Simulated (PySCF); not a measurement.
Gas-phase reaction: 3 CH2Cl + 2 CCl = C5H6 (cyclopentadiene) + 5 Cl

Energies from PySCF (xtb for GFN2), thermal terms from the rigid-rotor harmonic-oscillator model, ideal gas at 1 bar. † marks an energy on the PBE0/def2-TZVP geometry and frequencies; other levels use their own. MP2 freezes the core. Open shells (unrestricted): CH2Cl (multiplicity 2), CCl (multiplicity 2, electronic degeneracy 4), Cl (multiplicity 2, electronic degeneracy 6); the rest are closed-shell singlets. GFN2 has no spin-polarisation term. Spin-orbit splitting is ignored; it lowers the true energy and changes the entropy of CCl, Cl. CH2Cl: computed as isolated molecules; such fragments, hydroxides, amides, oligomers or adducts are transient or little studied in the gas. MP2 isn't extrapolated to the basis-set limit; its ΔH°(298 K) is -652.6 kJ in def2-SVP and -520.0 kJ in def2-TZVPP. The harmonic model lacks anharmonicity and excited electronic states, which grow with temperature; levels with a mode under 35 cm⁻¹ are left out. Warning, point group unlike the PBE0 one: C5H6 (cyclopentadiene) (GFN2-xTB).

ΔH° and ΔS° at 298 K: GFN2-xTB -677 kJ, -81 J/K; HF/def2-TZVP† -522 kJ, -74 J/K; MP2/def2-SVP† -653 kJ, -74 J/K; PBE0/def2-QZVP† -424 kJ, -74 J/K; PBE0/def2-TZVP -426 kJ, -74 J/K; LDA/def2-TZVP† -381 kJ, -74 J/K.

With the heat capacities included, give log10 K (1 bar) at 500, 600, 800, 1200, 1800 K from GFN2-xTB, HF/def2-TZVP†, MP2/def2-SVP†, PBE0/def2-QZVP†, PBE0/def2-TZVP, LDA/def2-TZVP†.


```csv
T (K),GFN2-xTB,HF/def2-TZVP†,MP2/def2-SVP†,PBE0/def2-QZVP†,PBE0/def2-TZVP,LDA/def2-TZVP†
500,66.4,50.6,64.2,40.3,40.5,35.8
600,54.6,41.5,52.8,32.9,33.1,29.2
800,39.8,30.1,38.6,23.7,23.8,20.9
1200,25.2,18.8,24.5,14.6,14.6,12.7
1800,15.7,11.5,15.3,8.7,8.7,7.4
```
